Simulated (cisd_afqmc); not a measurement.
Input (AFQMC/CISD/cc-pVTZ; cisd_afqmc is a phaseless AFQMC code with CISD trial states that reads the integrals written by the unnamed code):

Unnamed-code input:
```python
import cisd_afqmc

open("ham.yaml", "w").write("""\
crystal:
  periodic: [false, false, false]
  atoms:
    - {symbol: N, position_ang: [-0.12056009, 0.00276656, -0.00440964]}
    - {symbol: H, position_ang: [0.31624140, 0.02208896, -0.92691712]}
    - {symbol: H, position_ang: [0.28154425, 0.79126698, 0.50428296]}
    - {symbol: H, position_ang: [0.24613500, -0.83272189, 0.45350162]}
basis:
  gaussian:
    orbitals: cc-pVTZ
magnetization: {spin_polarized: false}
correlation: {method: ccsd, electrons: outside_noble_gas, hamiltonian_folder: ham}
""")
rep = cisd_afqmc.dft("ham.yaml")
e_ccsd = rep["correlation"]["coupled_cluster"]["energy"]["hartree"]
out = cisd_afqmc.run("ham", e_ccsd, trial="CISD", walkers=2000, populations=1, threads=12, dt=0.005, steps=40, early=24, settle=10, least=100,
    cut=5e-5, rank_cut=2e-4, target=0.0004, seconds=1000, seed=4, memory=62639, gpu=True)
```

Output:

```
orbitals 71, occupied [4], factors 329 of 403, rank of the doubles 131 of 268
E(HF) = -56.217041
E(CCSD) on the cut factors = -56.465343, shift to the whole factors -0.000012
Energy of the trial state on the determinant = -56.465274
  tau behind 7.2 of longer steps, mean of the populations' last blocks
   2.0  -56.47376
   4.0  -56.47359
   6.0  -56.47372
   8.0  -56.47423
  10.0  -56.47422
  12.0  -56.47321
  14.0  -56.47290
  16.0  -56.47318
  18.0  -56.47391
  20.0  -56.47370
  22.0  -56.47355
blocks 100 (0 outliers left out), error by blocks joined: 1: 0.00007, 2: 0.00009, 4: 0.00011, 8: 0.00013
E(AFQMC/CISD) = -56.47362 +/- 0.00013
```
